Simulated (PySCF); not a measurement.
Spectrum to structure. Method used: TDDFT B3LYP/def2-SVPD, vertical, gas phase, core orbitals frozen in the response in PySCF 2.14.0, density-fitted response routines. Geometries: PBE0-D3(BJ)/def2-SVP, one conformer each.

| state | E (eV) | λ (nm) | f |
| --- | --- | --- | --- |
| S1 | 5.62 | 220.8 | 0.0045 |
| S2 | 6.35 | 195.3 | 0.0092 |
| S3 | 7.09 | 174.9 | 0.0002 |
| S4 | 7.45 | 166.4 | 0.0081 |
| S5 | 7.47 | 166.0 | 0.016 |
| S6 | 7.52 | 164.9 | 0.013 |
| S7 | 7.81 | 158.8 | 0.0083 |
| S8 | 7.91 | 156.8 | 0.123 |
| S9 | 8.14 | 152.3 | 0.0074 |
| S10 | 8.29 | 149.5 | 0.018 |

Task: Which candidate is it? All have the formula C3H2ClF.
A. `C=C=C(F)Cl`
B. `C1([C@@H](C=1)F)Cl`
C. `FC1(Cl)C=C1`

Result: C. Its S1 lies at 5.62 eV; the nearest of the others has S1 at 6.13 eV. S1 is HOMO→LUMO (97%). Löwdin shares by element: HOMO chlorine 54%, carbon 36%; LUMO carbon 79% or more, hydrogen 13%. At the same level the other candidates give, for their lowest levels:
- `F[C@@H]1C=C1Cl`: 6.13 eV (f 0.004); 6.65 eV (f 0.083); 6.89 eV (f 0.002); 7.02 eV (f 0.026); 7.46 eV (f 0.075); T1 4.60 eV; HOMO -8.02, LUMO -0.88 eV
- `C=C=C(F)Cl`: 4.34 eV (f 0.000); 6.50 eV (f 0.000); 6.59 eV (f 0.000); 6.67 eV (f 0.000); 6.74 eV (f 0.001); T1 3.96 eV; HOMO -7.25, LUMO -1.48 eV
Triplets come from the Tamm–Dancoff approximation.

Run times: 3 timed runs behind this (TDDFT B3LYP/def2-SVPD; inputs of 7 atoms) needed 26 to 50 s of wall time each, on one thread (processor not recorded).
